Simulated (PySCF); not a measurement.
Match each property card to its molecule.

Structures:
1. `CCSC` (C3H8S)
2. `CCCOC(=O)CC` (C6H12O2)
3. `[H][Si]([H])(C)[SiH3]` (CH8Si2)
4. `C=C(F)F` (C2H2F2)
5. `C1OCOCO1` (C3H6O3)

Card P (geometry PBE0-D3(BJ)/def2-TZVP):
* Rotational constants A, B, C: 5.347, 5.347, 2.973 GHz
* Static isotropic polarisability (CAM-B3LYP/aug-cc-pVTZ): 47.9 au
* Strongest line among the 10 lowest singlet transitions (TDDFT CAM-B3LYP/aug-cc-pVTZ): S4 at 8.01 eV (155 nm, f = 0.091)
* Isotropic shieldings of nuclei other than C and H, by class (GIAO PBE0/pcSseg-2): 225 (3 O) ppm
* 13C chemical shifts (computed TMS as zero) by class (GIAO PBE0/pcSseg-2): 99.5 (3 C) ppm
* Point group: C3v
* HOMO energy (CAM-B3LYP/aug-cc-pVTZ): -9.68 eV

Card Q (geometry PBE0-D3(BJ)/def2-SVP):
- Rotational constants A, B, C: 6.078, 0.872, 0.826 GHz
- Static isotropic polarisability (wB97X-D/def2-SVPD): 80.9 au
- Dipole moment (wB97X-D/def2-SVPD): 1.75 D
- Lowest singlet excitation (TDDFT wB97X-D/def2-SVPD): 6.03 eV (206 nm, f = 0.001)
- Isotropic shieldings of nuclei other than C and H, by class (GIAO PBE0/pcSseg-1): -95 (1 O), 123 (1 O) ppm

Card R (geometry PBE0-D3(BJ)/def2-SVP):
- Rotational constants A, B, C: 13.040, 3.181, 2.768 GHz
- Static isotropic polarisability (wB97X-D/def2-SVPD): 73.4 au
- HOMO energy (wB97X-D/def2-SVPD): -9.84 eV
- 13C chemical shifts (computed TMS as zero) by class (GIAO PBE0/pcSseg-1): -9.2 (1 C) ppm
- Isotropic shieldings of nuclei other than C and H, by class (GIAO PBE0/pcSseg-1): 424 (1 Si), 458 (1 Si) ppm
- Core binding energies (ΔSCF SCAN, pcX-2 on the ionised atom, pcseg-1 elsewhere, spin-free X2C, 2p3/2 from a spin–orbit splitting computed afterwards within the 2p shell): Si2p3/2 106.3, Si2p3/2 106.4, C1s 290.3, Si1s 1846.1, Si1s 1846.1 eV
- Dipole moment (wB97X-D/def2-SVPD): 0.87 D

Card S (geometry PBE0-D3(BJ)/def2-TZVP):
- Rotational constants A, B, C: 11.103, 10.513, 5.400 GHz
- Static isotropic polarisability (CAM-B3LYP/aug-cc-pVTZ): 28.4 au
- Strongest line among the 10 lowest singlet transitions (TDDFT CAM-B3LYP/aug-cc-pVTZ): S2 at 7.51 eV (165 nm, f = 0.241)
- Lowest triplet excitation (Tamm–Dancoff) (TDA CAM-B3LYP/aug-cc-pVTZ): 4.71 eV
- Largest of the computed one-bond spin–spin couplings (means over like bonds) (B3LYP/pcJ-2): 19F–13C -369.0 (×2), 13C–1H +176.6 (×2), 13C–13C +122.9 Hz

Card T (geometry PBE0-D3(BJ)/def2-SVP):
- Rotational constants A, B, C: 9.708, 3.891, 3.184 GHz
- Static isotropic polarisability (PBE0/def2-SVPD): 60.8 au
- Dipole moment (PBE0/def2-SVPD): 1.73 D
- HOMO energy (PBE0/def2-SVPD): -6.29 eV
- Lowest triplet excitation (Tamm–Dancoff) (TDA PBE0/def2-SVPD): 5.04 eV
- Strongest line among the 10 lowest singlet transitions (TDDFT PBE0/def2-SVPD): S8 at 7.77 eV (160 nm, f = 0.062)
- Point group: C1

All species are isolated and taken at one optimised geometry, non-relativistic unless stated; the electronic structure was computed with PySCF and density fitting. NMR classes are plain means over equivalent atoms (diastereotopic ones count apart unless rotation or inversion swaps them), as if these changed places fast.

Task: Which card belongs to which structure?

Result: P = 5, Q = 2, R = 3, S = 4, T = 1. What ties each card to its structure:
- 1 (card T), C3H8S, monoisotopic mass 76.0 u, 4 heavy atoms: an asymmetric top with C = 3.184 GHz; polarisability 60.8 au for 42 electrons; dipole 1.73 D.
- 2 (card Q), C6H12O2, monoisotopic mass 116.1 u, 8 heavy atoms: an asymmetric top with C = 0.826 GHz, the lowest such constant on the cards; polarisability 80.9 au for 64 electrons; dipole 1.75 D.
- 3 (card R), CH8Si2, monoisotopic mass 76.0 u, 3 heavy atoms: 1 C in 1 class; core lines of C and Si; an asymmetric top with C = 2.768 GHz; polarisability 73.4 au for 42 electrons; dipole 0.87 D.
- 4 (card S), C2H2F2, monoisotopic mass 64.0 u, 4 heavy atoms: an asymmetric top with C = 5.400 GHz, the highest such constant on the cards; polarisability 28.4 au for 32 electrons.
- 5 (card P), C3H6O3, monoisotopic mass 90.0 u, 6 heavy atoms: 3 C in 1 class; point group C3v; an oblate symmetric top with C = 2.973 GHz; polarisability 47.9 au for 48 electrons.

Time and hardware: 15 timed runs behind this (inputs of 6 to 20 atoms) needed 6.4 s to 5.3 min of wall time each (median 20 s), on 1 to 2 threads of AMD EPYC 9R45 or Arm Neoverse V2 (where recorded). Of these: PBE0-D3(BJ)/def2-SVP geometry optimisation (3 runs, 11 to 20 atoms), 11 s to 3.3 min each on one thread; PBE0/pcSseg-2 NMR shielding (12 atoms), 13 s on 2 threads; PBE0/pcSseg-1 NMR shielding (2 runs, 11 to 20 atoms), 6.4 to 39 s each on one thread; TDDFT PBE0/def2-SVPD (12 atoms), 23 s on one thread; PBE0-D3(BJ)/def2-TZVP geometry optimisation (2 runs, 6 to 12 atoms), 30 to 34 s each on 1 to 2 threads; TDDFT wB97X-D/def2-SVPD (2 runs, 11 to 20 atoms), 16 s to 5.3 min each on one thread. This isn't a like-for-like benchmark. Some hosts were shared with other jobs.
